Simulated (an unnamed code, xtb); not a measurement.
Stretching the S1–H2 bond in SH (multiplicity 2 held). Energies count from the point at 1.347 Å.


R- and RO- levels are restricted; in cc, def2 and unpolarised 6-31G sets they are followed outwards from rest. Unrestricted levels (U-) break spin symmetry where that is lower. Active spaces are followed from rest. Full CI gives the lowest state of the spin. Levels need not reach the same state.

Correlated levels freeze the cores.

The values were computed with the unnamed code (Gaussian basis) for Hartree–Fock, density functionals and correlated methods; xtb for the GFN methods.  The GFN methods have no spin term and hold the electronic entropy of 300 K.

```json
[
 {"level": "GFN2-xTB", "energy at R = 5.389 Å (kcal/mol)": "100.01"},
 {"level": "RO-HF/cc-pV(D+d)Z", "energy at R = 5.389 Å (kcal/mol)": "199.86"},
 {"level": "RO-SCS-MP2/cc-pV(D+d)Z", "energy at R = 5.389 Å (kcal/mol)": "…"},
 {"level": "U-SCS-MP2/cc-pV(D+d)Z", "energy at R = 5.389 Å (kcal/mol)": "78.55"},
 {"level": "U-CCSD/cc-pV(D+d)Z", "energy at R = 5.389 Å (kcal/mol)": "78.69"},
 {"level": "U-CCSD(T)/cc-pV(D+d)Z", "energy at R = 5.389 Å (kcal/mol)": "79.39"},
 {"level": "CASSCF(7,5)/cc-pV(D+d)Z", "energy at R = 5.389 Å (kcal/mol)": "…"},
 {"level": "FIC-MRCISD+Q on CASSCF(7,5)/cc-pV(D+d)Z", "energy at R = 5.389 Å (kcal/mol)": "79.20"},
 {"level": "FCI/cc-pV(D+d)Z", "energy at R = 5.389 Å (kcal/mol)": "79.63"}
]
```

Complete the blanks.


- RO-SCS-MP2/cc-pV(D+d)Z, energy at R = 5.389 Å (kcal/mol): 50.84
- CASSCF(7,5)/cc-pV(D+d)Z, energy at R = 5.389 Å (kcal/mol): 71.14

Doubts at one or more of the structures used: a restricted determinant that unrestricted orbitals would lower (RO-HF/cc-pV(D+d)Z, RO-SCS-MP2/cc-pV(D+d)Z); a spin-contaminated determinant (U-SCS-MP2/cc-pV(D+d)Z, U-CCSD/cc-pV(D+d)Z, U-CCSD(T)/cc-pV(D+d)Z).

The unnamed code is a first-principles code.
